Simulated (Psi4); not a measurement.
# BLYP/cc-pVDZ run of BNH6O (SMILES [NH3+][BH2-]O)

What is the energy change on altering one bond length of BNH6O at BLYP/cc-pVDZ? 

The calculation is run with Psi4 1.11.

3 further runs of the same task are left out: 3 that didn't finish.

## Step 1: The structure to begin with

BNH6O: 9 atoms, total charge 0, spin state singlet. As SMILES, `[NH3+][BH2-]O`. The coordinates come from a GFN2-xTB relaxation. This is one conformer, not always the lowest.

Bond lengths: N1–B2 1.790 Å, B2–O3 1.407 Å, N1–H4 1.012 Å, N1–H5 1.012 Å, N1–H6 1.013 Å, B2–H7 1.186 Å, B2–H8 1.195 Å, O3–H9 0.955 Å. Some angles: N1–B2–O3 103.8°, N1–B2–H7 101.1°, N1–B2–H8 101.9°, O3–B2–H7 112.3°, O3–B2–H8 117.8°, B2–N1–H4 109.7°, B2–N1–H5 104.6°, B2–N1–H6 110.3°, B2–O3–H9 113.0°, H7–B2–H8 116.7°.

## Step 2: Energy and forces at BLYP/cc-pVDZ

File bh6no.py:

```python
import psi4

psi4.set_memory(1600000000)
psi4.set_num_threads(1)
psi4.core.set_output_file('bh6no.out', False)

m = psi4.geometry("""
0 1
N     -0.594820     0.588420    -0.642590
B      0.419800    -0.664420     0.134950
O      1.082380     0.030930     1.163530
H     -0.993350     0.223030    -1.497480
H      0.043730     1.349630    -0.837240
H     -1.321570     0.896120    -0.008140
H      1.148200    -0.953250    -0.755160
H     -0.393550    -1.480850     0.449290
H      0.609180     0.010380     1.992840
symmetry c1
""")

psi4.set_options({
    'basis': 'cc-pVDZ',
    'puream': True,
    'e_convergence': 1e-09,
    'd_convergence': 1e-08,
    'scf_type': 'pk',
    'dft_radial_points': 99,
    'dft_spherical_points': 590,
})

result, w = psi4.gradient("blyp", molecule=m, return_wfn=True)
psi4.oeprop(w, "DIPOLE", "LOWDIN_CHARGES", "QUADRUPOLE", title="BLYP")
print('gradient / Eh bohr^-1')
print(result.np.round(6))
print(f'energy = {w.energy():.10f} Eh')
```

On the command line:

```sh
$ python bh6no.py
```

bh6no.out:

```text
[...]
  Running in c1 symmetry.
[...]
  Nuclear repulsion =   77.651244893891501
[...]
  Multiplicity = 1
[...]
  Nalpha       = 13
  Nbeta        = 13
[...]
    Number of basis functions: 72
[...]
   @RKS iter   1:  -157.95961714640410   -1.28916e-01   1.38960e-02 ADIIS/DIIS
[...]
   @RKS iter  12:  -158.41164765976094   -7.10543e-13   2.14276e-09 DIIS
[...]
    Orbital Energies [Eh]
    ---------------------
    Doubly Occupied:
       1A    -18.735933     2A    -14.075655     3A     -6.500316
       4A     -0.865557     5A     -0.835894     6A     -0.480370
       7A     -0.480134     8A     -0.449788     9A     -0.371695
      10A     -0.301924    11A     -0.275845    12A     -0.203970
      13A     -0.200060
[...]
  @RKS Final Energy:  -158.41164765976094
   => Energetics <=
    Nuclear Repulsion Energy =             77.6512448938915014
    One-Electron Energy =                -368.8950115609632689
    Two-Electron Energy =                 154.6425916697536707
    DFT Exchange-Correlation Energy =     -21.8104726624428267
    Empirical Dispersion Energy =           0.0000000000000000
    VV10 Nonlocal Energy =                  0.0000000000000000
    Total Energy =                       -158.4116476597609449
[...]
  -Total Gradient:
     Atom            X                  Y                   Z
    ------   -----------------  -----------------  -----------------
       1       -0.012355093338     0.018604231171    -0.007968977744
       2        0.008872435929    -0.007336400252    -0.002571271245
       3       -0.021238566594    -0.010875073464     0.001031525694
       4        0.008006500890     0.001312317028     0.013377467186
       5       -0.005300436932    -0.012591615722     0.004395117556
       6        0.010649602835    -0.006387078992    -0.005770112673
       7       -0.010783755022     0.003696505424     0.015955510198
       8        0.013066535102     0.011768097244    -0.002510477224
       9        0.009088737841     0.001819393343    -0.015936596854
[...]
 Multipole Moments:
 ------------------------------------------------------------------------------------
     Multipole            Electronic (a.u.)      Nuclear  (a.u.)        Total (a.u.)
 ------------------------------------------------------------------------------------
 L = 1.  Multiply by 2.5417464519 to convert [e a0] to [Debye]
 Dipole X            :          1.1224472           -2.5043616           -1.3819143
 Dipole Y            :          0.6911173            0.5288151            1.2199323
 Dipole Z            :          1.3199023           -1.7726383           -0.4527360
 Magnitude           :                                                    1.8981285
 L = 2.  Multiply by 1.3450342976 to convert [e a0^2] to [Debye ang]
 Quadrupole XX       :        -72.5664830           57.6134553          -14.9530277
 Quadrupole XY       :         19.1806335          -20.2892810           -1.1086475
[...]
```

On the terminal:

```text
Memory set to   1.490 GiB by Python driver.
  Threads set to 1 by Python driver.
gradient / Eh bohr^-1
[[-0.012355  0.018604 -0.007969]
 [ 0.008872 -0.007336 -0.002571]
 [-0.021239 -0.010875  0.001032]
 [ 0.008007  0.001312  0.013377]
 [-0.0053   -0.012592  0.004395]
 [ 0.01065  -0.006387 -0.00577 ]
 [-0.010784  0.003697  0.015956]
 [ 0.013067  0.011768 -0.00251 ]
 [ 0.009089  0.001819 -0.015937]]
energy = -158.4116476598 Eh
```

Run time: 15 s. Hardware: 1 thread of Intel Xeon 6975P-C (Granite Rapids), shared host; peak memory 0.81 GiB.

## Step 3: The distorted shape: a single-point energy at BLYP/cc-pVDZ

File input.in:

```
memory 1.6 GB

molecule {
  0 1
  N     -1.41159707     1.46701707    -1.43468007
  B      0.79330703    -1.25557183     0.25501854
  O      2.04540176     0.05844923     2.19875304
  H     -2.16470962     0.77653004    -3.05018804
  H     -0.20491245     2.90549549    -1.80251526
  H     -2.78495553     2.04848580    -0.23574333
  H      2.16978354    -1.80138143    -1.42704558
  H     -0.74370172    -2.79840093     0.84903505
  H      1.15118336     0.01961536     3.76592181
  units bohr
  symmetry c1
}

set basis cc-pVDZ
set reference rks
set puream true
set e_convergence 1e-09
set d_convergence 1e-08
set scf_type pk
set dft_radial_points 99
set dft_spherical_points 590

result, w = energy('blyp', return_wfn=True)
oeprop(w, 'QUADRUPOLE', 'LOWDIN_CHARGES', 'WIBERG_LOWDIN_INDICES', title='BLYP')
```

On the command line:

```sh
$ psi4 -i input.in -o input.out -n 1
```

input.out:

```text
[...]
  Running in c1 symmetry.
[...]
  Nuclear repulsion =   74.171820385384052
[...]
  Multiplicity = 1
[...]
  Nalpha       = 13
  Nbeta        = 13
[...]
    Number of basis functions: 72
[...]
   @RKS iter   1:  -157.97253681133077   -2.62284e-01   1.38002e-02 DIIS/ADIIS
[...]
   @RKS iter  12:  -158.40823224478146   -2.84217e-13   1.49058e-09 DIIS
[...]
    Orbital Energies [Eh]
    ---------------------
    Doubly Occupied:
       1A    -18.749205     2A    -14.058369     3A     -6.513970
       4A     -0.871639     5A     -0.816745     6A     -0.461982
       7A     -0.461595     8A     -0.449432     9A     -0.358473
      10A     -0.295008    11A     -0.283678    12A     -0.212473
      13A     -0.210189
[...]
  @RKS Final Energy:  -158.40823224478146
   => Energetics <=
    Nuclear Repulsion Energy =             74.1718203853840521
    One-Electron Energy =                -362.0228521398639714
    Two-Electron Energy =                 151.2146388122657754
    DFT Exchange-Correlation Energy =     -21.7718393025673507
    Empirical Dispersion Energy =           0.0000000000000000
    VV10 Nonlocal Energy =                  0.0000000000000000
    Total Energy =                       -158.4082322447814590
[...]
 Multipole Moments:
 ------------------------------------------------------------------------------------
     Multipole            Electronic (a.u.)      Nuclear  (a.u.)        Total (a.u.)
 ------------------------------------------------------------------------------------
 L = 1.  Multiply by 2.5417464519 to convert [e a0] to [Debye]
 Dipole X            :          1.4000896           -2.6745671           -1.2744775
 Dipole Y            :          0.3930904            0.7389834            1.1320739
 Dipole Z            :          1.5595530           -1.9030736           -0.3435206
 Magnitude           :                                                    1.7389337
 L = 2.  Multiply by 1.3450342976 to convert [e a0^2] to [Debye ang]
 Quadrupole XX       :        -82.4035529           67.5266589          -14.8768940
 Quadrupole XY       :         28.9091476          -30.0799892           -1.1708415
[...]
```

Run time: 11 s. Hardware: 1 thread of Intel Xeon 6975P-C (Granite Rapids), shared host; peak memory 0.79 GiB.

## Step 4: What came out

Level: BLYP/cc-pVDZ.

```
                                                         quantity          value
                                        first shape: total energy  -158.41165 Eh
                                       first shape: dipole moment         4.82 D
                                         first shape: HOMO energy       -5.44 eV
                                         first shape: LUMO energy        0.00 eV
                                       first shape: HOMO–LUMO gap        5.45 eV
                            first shape: largest force on an atom     1.228 eV/Å
                                    distorted shape: total energy  -158.40823 Eh
                                   distorted shape: dipole moment         4.42 D
                                     distorted shape: HOMO energy       -5.72 eV
                                     distorted shape: LUMO energy        0.11 eV
                                   distorted shape: HOMO–LUMO gap        5.82 eV
energy change with the N1–B2 bond stretched from 1.790 to 2.058 Å       0.093 eV
```

With the N1–B2 bond stretched from 1.790 to 2.058 Å the energy rises by 0.09 eV (9.0 kJ/mol). The first shape isn't relaxed at this level, so the change isn't measured from a minimum. The largest force (first shape) is 1.23 eV/Å: the shape isn't a stationary point for this species at this level.
